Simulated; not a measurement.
Pulling on the C1–S2 bond in CH4S (SMILES CS) (multiplicity 1 held, fragments rigid). Energies count from the point at 1.823 Å.
Geometry at that point (charge 0, multiplicity 1):
```xyz
6

C     -1.06958    -0.43496     0.07831
S      0.58509     0.31877    -0.05436
H     -1.21400    -0.90357     1.04945
H     -1.78307     0.38051    -0.02709
H     -1.24093    -1.15564    -0.71845
H      1.29399    -0.81181     0.09604
```

R- and RO- levels are restricted; in cc, def2 and unpolarised 6-31G sets they are followed outwards from rest. Unrestricted levels (U-) break spin symmetry where that is lower. Active spaces are followed from a long bond inwards. Curves can end on different states.

Cores are frozen in the correlated methods.

Run with an electronic-structure code (Gaussian basis) for Hartree–Fock, density functionals and correlated methods. Each number belongs to the level named beside it.

Energies in kcal/mol.

```
R (Å)  U-CCSD(T)/cc-pV(D+d)Z  R-CCSDT(Q)/cc-pV(D+d)Z  FIC-MRCISD on CASSCF(4,3)/cc-pV(D+d)Z  FIC-MRCISD+Q on CASSCF(4,3)/cc-pV(D+d)Z
-----  ---------------------  ----------------------  -------------------------------------  ---------------------------------------
1.458                   62.0                    62.1                                   61.2                                     62.3
1.641                   11.3                    11.3                                   11.4                                     11.5
1.823                    0.0                     0.0                                    0.0                                      0.0
2.005                    5.7                     5.6                                    5.5                                      5.5
2.188                   17.7                    17.5                                   17.3                                     17.4
2.461                   39.1                    37.3                                   36.7                                     37.0
2.735                   58.1                    53.6                                   52.7                                     53.2
3.190                   74.1                    69.6                                   68.3                                     69.1
3.646                   77.7                    75.4                                   74.3                                     75.3
4.193                   78.7                    77.1                                   76.4                                     77.4
4.922                   79.0                    77.4                                   77.0                                     78.0
5.834                   79.1                    77.5                                   77.1                                     78.1
```

Doubts at one or more of the structures used: a spin-contaminated determinant (U-CCSD(T)/cc-pV(D+d)Z); T1 above 0.05 (U-CCSD(T)/cc-pV(D+d)Z, R-CCSDT(Q)/cc-pV(D+d)Z); the program's own flag: other amplitudes (U-CCSD(T)/cc-pV(D+d)Z); a restricted determinant that unrestricted orbitals would lower (R-CCSDT(Q)/cc-pV(D+d)Z); other coupled-cluster roots lie near (R-CCSDT(Q)/cc-pV(D+d)Z); active orbitals that take no part (FIC-MRCISD on CASSCF(4,3)/cc-pV(D+d)Z, FIC-MRCISD+Q on CASSCF(4,3)/cc-pV(D+d)Z).

The program is an electronic-structure code.
